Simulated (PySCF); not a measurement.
## Dipole moment and polarisability across levels of theory

Compound: tert-pentyl-alcohol, C5H12O.
SMILES: `CCC(C)(C)O`

PySCF, dipoles from the SCF density, polarisabilities from static response with core orbitals frozen. Geometry: PBE0-D3(BJ)/def2-SVP, one conformer, isolated molecule.

Task: How do dipole and polarisability depend on functional and basis here?

Result: 

```json
{"level": "CAM-B3LYP/def2-SVPD", "μ (D)": "1.620", "α (Å³)": "10.02", "anisotropy (Å³)": "1.18"}
{"level": "wB97X-D/def2-SVPD", "μ (D)": "1.592", "α (Å³)": "10.02", "anisotropy (Å³)": "1.20"}
{"level": "LC-wPBE/def2-SVPD", "μ (D)": "1.636", "α (Å³)": "9.77", "anisotropy (Å³)": "1.13"}
{"level": "PBE0/6-31G*", "μ (D)": "1.449", "α (Å³)": "8.47", "anisotropy (Å³)": "0.91"}
{"level": "PBE0/6-31+G*", "μ (D)": "1.642", "α (Å³)": "9.51", "anisotropy (Å³)": "1.09"}
{"level": "PBE0/def2-SVP", "μ (D)": "1.438", "α (Å³)": "8.82", "anisotropy (Å³)": "1.14"}
{"level": "PBE0/aug-cc-pVDZ", "μ (D)": "1.503", "α (Å³)": "10.33", "anisotropy (Å³)": "1.33"}
{"level": "PBE0/def2-TZVP", "μ (D)": "1.484", "α (Å³)": "9.87", "anisotropy (Å³)": "1.28"}
```

The anisotropy is √(½[(α1 − α2)² + (α2 − α3)² + (α3 − α1)²]). The dipole runs from 1.44 D (PBE0/def2-SVP) to 1.64 D (PBE0/6-31+G*). No reference polarisability is at hand; against PBE0 in the largest diffuse basis at hand (aug-cc-pVDZ) the other PBE0 rows deviate by 6-31G* -18%, 6-31+G* -8%, def2-SVP -15%, def2-TZVP -4%. With PBE0 the polarisability is 9.05 Å³ without diffuse functions (mean of 6-31G*, def2-SVP and def2-TZVP) and 9.92 Å³ with them (mean of 6-31+G* and aug-cc-pVDZ).

Run times: 8 timed runs behind this (inputs of 18 atoms) took 24 s to 3.6 min of wall time each (median 61 s), on one thread (processor not recorded). Of these: TDDFT PBE0/6-31+G*, 24 s; TDDFT PBE0/6-31G*, 24 s; TDDFT PBE0/aug-cc-pVDZ, 57 s; TDDFT PBE0/def2-TZVP, 65 s; TDDFT CAM-B3LYP/def2-SVPD, 2.8 min; TDDFT LC-wPBE/def2-SVPD, 3.6 min. The times give a sense of scale, and aren't a controlled comparison.
